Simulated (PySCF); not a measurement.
Spectrum to structure. Computed with TDDFT PBE0/def2-SVPD, vertical, gas phase, core orbitals frozen in the response (PySCF). Geometries: GFN2-xTB, one conformer each.

```
state  E (eV)       f
   S1    5.45  0.0003
   S2    5.85   0.013
   S3    6.17   0.024
   S4    6.57   0.025
   S5    6.78  0.0029
   S6    7.07  0.0070
```

Triplets computed (Tamm–Dancoff): 5.02, 5.61 eV.

Task: Which candidate is it?
A. `CC1=CCC1=O`
B. `CC1=CC(=O)C1`
C. `CCC#CC=O`
D. `CSCC(C)C`

Result: D. Its S1, at 5.45 eV, is the highest among the candidates; the nearest of the others has S1 at 3.95 eV. S1 is HOMO→LUMO (50%), HOMO→LUMO+1 (43%). Löwdin shares by element: HOMO sulfur 68%, carbon 18% or more; LUMO sulfur 32%, hydrogen 16% or more, carbon 15% or more (atoms not listed hold the other 38%). At the same level the other candidates give, for their lowest levels:
- `CC1=CC(=O)C1`: 3.95 eV (f 0.000); 5.83 eV (f 0.212); 6.43 eV (f 0.001); 6.69 eV (f 0.022); 6.96 eV (f 0.001); T1 3.50 eV; HOMO -7.16, LUMO -1.32 eV
- `CC1=CCC1=O`: 3.90 eV (f 0.000); 5.66 eV (f 0.107); 6.73 eV (f 0.001); 6.91 eV (f 0.012); 7.11 eV (f 0.000); T1 3.42 eV; HOMO -7.27, LUMO -1.41 eV
- `CCC#CC=O`: 3.83 eV (f 0.000); 4.63 eV (f 0.000); 5.65 eV (f 0.193); 6.96 eV (f 0.000); 7.05 eV (f 0.004); T1 3.21 eV; HOMO -7.85, LUMO -1.83 eV

Shape of the structure used: `[CH3:1][S:2][CH2:3][CH:4]([CH3:5])[CH3:6]`: C1–S2–C3–C4 71°, S2–C3–C4–C5 -177°.

Without π bonds the low states may be Rydberg-like; a valence basis with one diffuse set may place them up to an eV too high.

Cost: 4 timed runs behind this (TDDFT PBE0/def2-SVPD; inputs of 12 to 18 atoms) needed 13 to 27 s of wall time each, on one thread of various AMD EPYC, Arm Neoverse and Intel Xeon processors. The hosts were shared with other jobs, which can slow a run.
